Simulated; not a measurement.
Correlation energies of `C=NC(C)(O)F` by basis set

Cartesian coordinates in Å:
```
C 1.573 -0.152 1.305
N 0.779 -0.732 0.520
C -0.412 -0.060 0.106
C -0.387 0.180 -1.387
O -1.461 -0.844 0.526
F -0.555 1.198 0.711
H 2.479 -0.679 1.601
H 1.405 0.849 1.707
H -1.315 0.667 -1.696
H -0.284 -0.773 -1.903
H 0.450 0.825 -1.650
H -2.272 -0.478 0.160
```

The species carries charge 0 and has multiplicity 1. All single points use the PBE0-D4/def2-TZVP geometry. It is one conformer, not always the lowest. Frozen core, restricted reference. CBS rows extrapolate triple and quadruple zeta; past MP2 they add the triple-zeta difference.

| basis | HF (Eh) | MP2 corr. |
| --- | --- | --- |
| def2-SVP | -345.56560 | -0.93992 |
| def2-TZVPP | -345.97735 | -1.18559 |
| def2-QZVPP | -345.99282 | -1.27563 |

Question: Estimate the CCSD correlation energy and the (T) correction in each basis where they were run (hartree).

Answer: 
```tsv
basis	CCSD corr.	(T)
def2-SVP	-0.98466	-0.02823
def2-TZVPP	-1.21547	-0.04828
CBS(def2)	-1.37219	as TZ
```

Wall-clock times of runs on this molecule (12 atoms): PBE0-D4/def2-SVP single point, 1.4 s; PBE0-D4/def2-QZVPP single point, 7.5 s; MP2/def2-QZVPP single point, 22 s; PBE0-D4/def2-TZVP vibrational analysis, 2.4 min. They ran on 4 threads (processor not recorded). The program was a development build.
